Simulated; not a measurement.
Pulling on the B1–F2 bond in BF (multiplicity 1 held). Energies count from the point at 1.265 Å.


R- and RO- levels are restricted; in cc, def2 and unpolarised 6-31G sets they are followed outwards from rest. U- levels take the lowest unrestricted solution at each point, which mixes spins at long bonds. Active spaces are followed from rest. Full CI gives the lowest state of the spin. Levels need not reach the same state.

Frozen-core correlation.

Codes used: unnamed code (Gaussian orbitals).

Energies in kcal/mol.

```
R (Å)  U-HF/6-31G  R-SCS-MP2/6-31G  U-CCSD(T)/6-31G  SC-NEVPT2 on CASSCF(10,8)/6-31G  FCI/6-31G
-----  ----------  ---------------  ---------------  -------------------------------  ---------
1.012        90.8             97.7             99.4                             96.7       99.5
1.138        21.6             24.7             25.5                             24.2       25.5
1.265         0.0              0.0              0.0                              0.0        0.0
1.391         0.7             -1.8             -2.5                             -1.4       -2.6
1.518        11.8              7.2              5.7                              7.9        5.6
1.708        35.6             28.3             25.9                             29.6       25.6
1.897        60.3             51.1             47.9                             52.9       47.3
2.214        93.3             85.4             82.0                             87.0       79.8
2.530       104.2            113.2            107.4                            111.6      105.4
2.909       108.3            139.1            129.6                            131.3      126.9
3.415       110.0            163.4            142.7                            143.1      140.8
4.048       110.6            178.3            144.9                            146.2      144.9
5.060       110.9            174.2            145.3                            146.6      145.5
```

Doubts at one or more of the structures used: a spin-contaminated determinant (U-HF/6-31G, U-CCSD(T)/6-31G); a restricted determinant that unrestricted orbitals would lower (R-SCS-MP2/6-31G); T1 above 0.05 (U-CCSD(T)/6-31G); the program's own flag: large difference (U-CCSD(T)/6-31G); the program's own flag: other amplitudes (U-CCSD(T)/6-31G).

The program is an electronic-structure code.
